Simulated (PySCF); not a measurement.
C$_{2}$H$_{5}$O$_{2}$ (SMILES CC(=O)[OH2+]), charge +1, singlet, at the geometry of the source list, with bond 6-5 at 2.0 times its length. Base run: TPSS/6-31G (PySCF).

PySCF was given this input:
```python
from pyscf import gto, scf, dft

mol = gto.Mole()
mol.atom = '''
    C    -0.07943100    0.61048000   -0.06917100
    O     0.08695300    1.81600400   -0.06917100
    O    -1.31588000    0.04088400   -0.06917100
    H    -1.94707700    0.78950200   -0.06917100
    C     0.99434500   -0.43682800   -0.06917100
    H     2.94317100    0.53239800   -0.06917100
    H     0.88923000   -1.07243300    0.81257600
    H     0.88923000   -1.07243300   -0.95091800
    H    -1.48613000   -0.72296300    0.55336600
'''
mol.basis = '6-31g'
mol.charge = 1
mol.verbose = 4
mol.build()

mf = dft.RKS(mol)
mf.xc = 'tpss'
mf.kernel()
```

Each row names what was changed in the base input (with any setting that the change needs).

```csv
change,ΔE vs base (mEh),SCF cycles,outcome
base,0.000,12,converged
init_guess = atom,0.000,13,converged
solver = newton,0.000,-,converged
DIIS = ADIIS,0.000,26,converged
level_shift = 0.1 (with mf.max_cycle = 100),0.000,12,converged
diis_space = 20,0.000,12,converged
init_guess = mod_huckel,0.000,17,converged
init_guess = huckel,0.000,17,converged
diis = off; damp = 0.6 (with mf.diis_start_cycle = 200; with mf.max_cycle = 150),-,150,not converged
init_guess = sap,0.000,15,converged
init_guess = 1e,0.000,21,converged
conv_tol = 1e-6,0.002,9,converged
conv_tol = 1e-12,0.000,15,converged
```
